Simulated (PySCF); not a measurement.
## Partial charges of `CN(C)C#P`

C₃H₆NP.
Cartesian coordinates in Å at the GFN2-xTB level; atoms count from 1:
```xyz
11
C3H6NP angstrom
C     -1.1495    0.5036    0.3961
N      0.0829    0.1288   -0.2522
C      0.6909   -1.1053    0.1802
C      0.7449    0.9840   -0.9914
P      1.5118    1.9803   -1.9188
H     -1.0023    0.6400    1.4737
H     -1.8994   -0.2779    0.2454
H     -1.5153    1.4352   -0.0306
H      0.9503   -1.0657    1.2445
H      1.5956   -1.2858   -0.3965
H     -0.0045   -1.9345    0.0238
```

Density: PBE0/pcSseg-1 (PySCF); schemes: Mulliken, IAO, Hirshfeld and ESP-fitted. Geometry: GFN2-xTB; no solvent, vibrations or thermal averaging.

**Question.** Give the atomic charges in each scheme.

**Answer.** In e:

```
atom             environment  Mulliken     IAO  Hirshfeld  ESP-fitted
  C1         N-methyl carbon    -0.057  -0.302     -0.052      -0.435
  N2  nitrogen bonded to 3 C    -0.639  -0.124     -0.028      +0.341
  C3         N-methyl carbon    -0.057  -0.302     -0.052      -0.425
  C4    triply bonded carbon    -0.060  -0.236     -0.069      -0.357
  P5  phosphorus bonded to C    +0.070  +0.048     -0.104      -0.063
  H6         methyl hydrogen    +0.116  +0.140     +0.047      +0.149
  H7         methyl hydrogen    +0.119  +0.147     +0.050      +0.131
  H8         methyl hydrogen    +0.137  +0.172     +0.057      +0.195
  H9         methyl hydrogen    +0.116  +0.140     +0.047      +0.148
 H10         methyl hydrogen    +0.137  +0.172     +0.057      +0.190
 H11         methyl hydrogen    +0.119  +0.147     +0.050      +0.129
```

Mean size of the charges over all atoms: ESP-fitted 0.233 e, IAO 0.175 e, Mulliken 0.148 e, Hirshfeld 0.056 e. Each set sums to the total charge, 0, to within 0.001 e. The IAO scheme counts the electrons in orthogonalised intrinsic atomic orbitals, a minimal basis polarised so that it spans the occupied orbitals exactly.

Lowest charge. The schemes don't all agree: Mulliken N2 (-0.639); IAO C1 and C3 (-0.302); Hirshfeld P5 (-0.104); ESP-fitted C1 (-0.435).

Highest charge. The schemes don't all agree: Mulliken H8 and H10 (+0.137); IAO H8 and H10 (+0.172); Hirshfeld H8 and H10 (+0.057); ESP-fitted N2 (+0.341).

**Question.** Sum the charges by element, for elements with more than one atom.

**Answer.** 
```tsv
element	atoms	Mulliken	IAO	Hirshfeld	ESP-fitted
C	3	-0.174	-0.840	-0.174	-1.218
H	6	+0.744	+0.917	+0.307	+0.941
```

**Question.** How many electrons does the Hirshfeld scheme count on P5?

**Answer.** Z − q = 15 − (-0.104) = 15.104.

**Question.** How closely do the schemes follow one another over all atoms?

**Answer.** Correlation coefficient and root-mean-square difference: IAO with ESP-fitted 0.80, 0.159 e; IAO with Hirshfeld 0.77, 0.150 e; Hirshfeld with ESP-fitted 0.68, 0.229 e; Mulliken with IAO 0.54, 0.196 e; Mulliken with Hirshfeld 0.42, 0.199 e; Mulliken with ESP-fitted -0.05, 0.351 e.

The PBE0/pcSseg-1 NMR shielding run behind this (11 atoms in its input) took 30 s on one thread (processor not recorded).
